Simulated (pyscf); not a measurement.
Thermochemistry of product channels of `[F][Hf]([F])([F])[F]` + `[H]` [doublet] on the doublet surface, in eV, from ωB97M-D3(BJ)/def2-TZVP energies (ideal gas, 1 atm, RRHO with modes under 100 cm⁻¹ raised to 100, one conformer, R ln 2 for rigid chiral ones). Single points on ωB97X-D3(BJ)/def2-SVP structures (PySCF, gas phase).

| products | ΔE | ΔH(298 K) | ΔG(298 K) | ΔG(600 K) |
|---|---|---|---|---|
| `[F][F]` + `[F][HfH][F]` [doublet] | ? | +8.83 | +8.64 | +8.46 |
| `[F]` [doublet] + `[F][HfH]([F])[F]` | +3.31 | +3.40 | +3.32 | +3.25 |
| `[FH]` + `[F][Hf][F]` [singlet] + `[F]` [doublet] | +7.48 | +7.62 | +7.11 | ? |
| `[FH]` + `[F][Hf]([F])[F]` [doublet] | +0.88 | +1.06 | +0.91 | +0.78 |

Some entries are withheld; supply them.


- `[F][F]` + `[F][HfH][F]` [doublet], ΔE: +8.77
- `[FH]` + `[F][Hf][F]` [singlet] + `[F]` [doublet], ΔG(600 K): +6.60

These are energies of the channels, which say nothing of barriers. A restricted singlet here is unstable towards spin polarisation, as is usual where a triplet lies low; its energy is less safe. Left out: orbital degeneracy and the spin-orbit lowering of F. Open-shell species with a d-block atom are single-reference here; other states, and whether the spin sits on metal or ligand, were not checked. Elements past Kr carry the def2 core potentials, without spin-orbit coupling.
